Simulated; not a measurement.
Input file:

```yaml
crystal:
  periodic: [false, false, false]
  atoms:
    - {symbol: Al, position_ang: [0.000000, 0.000000, 0.574312]}
    - {symbol: C, position_ang: [0.000000, 0.000000, -1.315163]}
    - {symbol: H, position_ang: [0.000000, 1.382040, 1.347560]}
    - {symbol: H, position_ang: [0.000000, -1.382040, 1.347560]}
    - {symbol: H, position_ang: [0.000000, 0.000000, -2.397288]}
basis:
  gaussian: {orbitals: "6-31++G**"}
magnetization: {spin_polarized: true, initial_magnetization: 2}
correlation: {method: ccsd, electrons: outside_noble_gas}
accuracy: high
output: {forces: true}
```

```sh
$ dft run in.yaml --threads 1 --pin off --events-out ev --progress --plain --max-ram 2393MiB
```

Log:

```
1150 factors; integrals over basis functions are off by at most 3.4e-9 eV
mean field evaluation 1: about -7656.4902 eV, gradient 1.2e1 eV
mean field evaluation 2: about -7656.5188 eV, gradient 1.2e1 eV
mean field evaluation 4: about -7657.9621 eV, gradient 1.6e0 eV
mean field evaluation 8: about -7657.9981 eV, gradient 1.6e-1 eV
mean field evaluation 16: about -7657.9987 eV, gradient 7.1e-8 eV
mean field -7657.99869948 eV, -281.4262614280 hartree, gradient 7.1e-8 eV, S^2 2.020998; 0 other end points of the search recorded, 0 dependent functions left out
6 core orbitals not correlated: weight in the atoms' cores, before any rotation towards them, 1.000 or more for the frozen orbitals, at most 0.000 for the correlated occupied ones
reference -7657.99869948 eV, -281.4262614280 hartree; 6, 4 occupied and 48, 50 virtual orbitals, 1150 factors
second order -4.04012367 eV of doubles, -0.00000000 eV of singles
cycle   1  -4.65702364 eV  change   -6.2e-1 eV  update   5.7e-2
cycle   2  -4.88935005 eV  change   -2.3e-1 eV  update   2.3e-2
cycle   3  -4.90435322 eV  change   -1.5e-2 eV  update   7.9e-3
cycle   4  -4.90358825 eV  change    7.6e-4 eV  update   2.8e-3
cycle   5  -4.90401954 eV  change   -4.3e-4 eV  update   1.2e-3
cycle   6  -4.90417231 eV  change   -1.5e-4 eV  update   4.0e-4
cycle   7  -4.90420786 eV  change   -3.6e-5 eV  update   1.6e-4
cycle   8  -4.90421881 eV  change   -1.1e-5 eV  update   6.6e-5
cycle   9  -4.90420062 eV  change    1.8e-5 eV  update   2.4e-5
cycle  10  -4.90419664 eV  change    4.0e-6 eV  update   1.0e-5
cycle  11  -4.90419692 eV  change   -2.8e-7 eV  update   3.9e-6
cycle  12  -4.90419675 eV  change    1.6e-7 eV  update   1.2e-6
cycle  13  -4.90419657 eV  change    1.8e-7 eV  update   5.1e-7
cycle  14  -4.90419613 eV  change    4.5e-7 eV  update   2.1e-7
cycle  15  -4.90419603 eV  change    9.8e-8 eV  update   8.2e-8
cycle  16  -4.90419601 eV  change    1.9e-8 eV  update   3.9e-8
cycle  17  -4.90419601 eV  change   -5.2e-9 eV  update   2.2e-8
cycle  18  -4.90419602 eV  change   -6.0e-9 eV  update   1.4e-8
cycle  19  -4.90419593 eV  change    8.8e-8 eV  update   5.9e-8
cycle  20  -4.90419592 eV  change    8.0e-9 eV  update   1.7e-8
cycle  21  -4.90419593 eV  change   -1.8e-9 eV  update   5.2e-9
cycle  22  -4.90419593 eV  change   -2.0e-9 eV  update   2.0e-9
cycle  23  -4.90419593 eV  change  -8.0e-10 eV  update  7.8e-10
the calculation of the forces begins
Total energy: -7662.90289541 eV, -281.6064873042 hartree
Atom 0 at     0.000000     0.000000     0.574312 Å, force     0.000000     0.000000     0.317304 eV/Å
Atom 1 at     0.000000     0.000000    -1.315163 Å, force    -0.000000     0.000000    -0.322723 eV/Å
Atom 2 at     0.000000     1.382040     1.347560 Å, force     0.000000    -0.090415    -0.028265 eV/Å
Atom 3 at     0.000000    -1.382040     1.347560 Å, force     0.000000     0.090415    -0.028265 eV/Å
Atom 4 at     0.000000     0.000000    -2.397288 Å, force     0.000000    -0.000000     0.061948 eV/Å
Dipole moment:     0.000000    -0.000000    -0.101101 e Å
```

Forces (eV/Å):
```
Al   0.000  0.000  0.317
C    0.000  0.000 -0.323
H    0.000 -0.090 -0.028
H    0.000  0.090 -0.028
H    0.000  0.000  0.062
```

Ran on 1 thread of Intel Xeon Platinum 8259CL, shared host: 15 s wall, 0.39 GiB peak host memory.
